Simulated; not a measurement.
Reactions of C₄H₇NO (`C#CCNCO`).

Calculated with an electronic-structure code (gas phase, PBE0-D4/def2-TZVP geometries, no zero-point term in ΔE). CCSD(T)/CBS is the MP2 limit (def2-TZVPP, def2-QZVPP) plus CCSD(T) − MP2 in def2-TZVPP, frozen cores. This one scheme is used for every species, atoms too. DFT in def2-TZVPP. Open shells (•) are unrestricted, without spin–orbit coupling. Spin–orbit coupling would lower the free atoms: a little for C, O. One conformer a species, not always the lowest.

```csv
reaction,ωB97X-V (kJ/mol),CCSD(T)/CBS(def2) (kJ/mol)
`C#CCNCO` → `O=C1CCCN1`,-294,-263
`C#CCNCO` + NH₃ → `NCNCO` + acetylene,31,33
`C#CCNCO` → `C/C=N/C(C)=O`,-204,-183
`C#CCNCO` + `[AlH3]` → `C#[C][AlH2]` + `CNCO`,-79,-87
`C#CCNCO` → `CCN=C=CO`,-32,-20
`C#CCNCO` → 4 C• + 7 H• + N• + O•,5272,5266
`C#CCNCO` + H₂O → `OCNCO` + acetylene,26,33
`C#CCNCO` + `NCN` → `C#CNCN` + `CNCO`,22,31
`C#CCNCO` → `CC1(O)C=NC1`,-78,-63
```

Largest T1 diagnostic: 0.015, for `C/C=N/C(C)=O`.

Wall-clock times of runs on species here: CCSD(T)/def2-TZVPP single point (15 runs), 0.3 s to 6.4 min each. They ran on 2 to 4 threads of various AMD EPYC and Arm Neoverse processors (where recorded). Some shared hosts; development build.
